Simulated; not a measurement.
## What each rung costs, and what it gives

The pair of OH⁻ (SMILES [OH-], atoms 1–2) and CS$_{2}$ (SMILES S=C=S, atoms 3–5), both closed shells, in one local arrangement (a lower one may exist), relaxed at PBE0-D4/def2-TZVPD:

O1  (0.037, -0.431, -0.991)
H2  (-0.112, 0.426, -1.420)
S3  (-0.218, 1.520, 0.681)
C4  (0.030, -0.121, 0.338)
S5  (0.264, -1.395, 1.392)
(Å)

Interaction energies are counterpoise-corrected; the time is that of the whole pair.

Computed with an electronic-structure code (basis: as named in each row); correlated methods freeze the cores. B3LYP uses VWN-RPA correlation. Extrapolation: Hartree–Fock as exp(−7.88 √X), correlation as X^−2.97.

Times are rough, for one single point on 2 threads of a shared host (Arm Neoverse V1).

The estimate by CCSD(T) at an estimated basis limit (MP2 extrapolated from triple and quadruple zeta, plus CCSD(T) − MP2 in triple zeta) is -436.6 kJ/mol.

```json
{"method": "HF", "basis": "STO-3G", "time (s)": "under 1", "interaction energy (kJ/mol)": "-474.4", "method less estimate": "-37.8"}
{"method": "PBE-D4", "basis": "STO-3G", "time (s)": "under 1", "interaction energy (kJ/mol)": "-363.8", "method less estimate": "72.7"}
{"method": "SPW92", "basis": "def2-SVP", "time (s)": "under 1", "interaction energy (kJ/mol)": "-540.1", "method less estimate": "-103.5"}
{"method": "B3LYP-D4", "basis": "6-31G", "time (s)": "under 1", "interaction energy (kJ/mol)": "-465.9", "method less estimate": "-29.3"}
{"method": "PBE-D4", "basis": "def2-SVP", "time (s)": "under 1", "interaction energy (kJ/mol)": "-481.8", "method less estimate": "-45.2"}
{"method": "PBE0-D4", "basis": "def2-SVP", "time (s)": "under 1", "interaction energy (kJ/mol)": "-534.0", "method less estimate": "-97.5"}
{"method": "CCSD(T)", "basis": "def2-SVP", "time (s)": "1", "interaction energy (kJ/mol)": "-413.7", "method less estimate": "22.8"}
{"method": "PBE-D4", "basis": "def2-TZVPPD", "time (s)": "2", "interaction energy (kJ/mol)": "-420.1", "method less estimate": "16.5"}
{"method": "revPBE-D4", "basis": "def2-TZVPPD", "time (s)": "2", "interaction energy (kJ/mol)": "-407.8", "method less estimate": "28.7"}
{"method": "BLYP-D4", "basis": "def2-TZVPPD", "time (s)": "3", "interaction energy (kJ/mol)": "-379.5", "method less estimate": "57.1"}
{"method": "HSE06-D4", "basis": "def2-TZVPPD", "time (s)": "3", "interaction energy (kJ/mol)": "-478.6", "method less estimate": "-42.1"}
{"method": "PBE0-D4", "basis": "def2-TZVPPD", "time (s)": "3", "interaction energy (kJ/mol)": "-479.7", "method less estimate": "-43.2"}
{"method": "B3LYP-D4", "basis": "def2-TZVPPD", "time (s)": "4", "interaction energy (kJ/mol)": "-434.8", "method less estimate": "1.8"}
{"method": "wB97M-V", "basis": "def2-SVP", "time (s)": "4", "interaction energy (kJ/mol)": "-524.0", "method less estimate": "-87.5"}
{"method": "r2SCAN-D4", "basis": "def2-TZVPPD", "time (s)": "5", "interaction energy (kJ/mol)": "-451.2", "method less estimate": "-14.6"}
{"method": "B2PLYP", "basis": "def2-TZVPPD", "time (s)": "6", "interaction energy (kJ/mol)": "-410.5", "method less estimate": "26.1"}
{"method": "B97M-V", "basis": "def2-TZVPPD", "time (s)": "8", "interaction energy (kJ/mol)": "-450.8", "method less estimate": "-14.2"}
{"method": "wB97X-V", "basis": "def2-TZVPPD", "time (s)": "8", "interaction energy (kJ/mol)": "-491.7", "method less estimate": "-55.1"}
{"method": "wB97M-V", "basis": "def2-TZVPPD", "time (s)": "10", "interaction energy (kJ/mol)": "-474.6", "method less estimate": "-38.0"}
{"method": "MP2", "basis": "def2-QZVPPD", "time (s)": "14", "interaction energy (kJ/mol)": "-412.8", "method less estimate": "23.8"}
{"method": "CCSD(T)", "basis": "def2-TZVPPD", "time (s)": "60", "interaction energy (kJ/mol)": "-413.2", "method less estimate": "23.3"}
```

T1 diagnostic: at most 0.031. The restricted Hartree–Fock reference is unstable towards an unrestricted one at one or more of these structures.
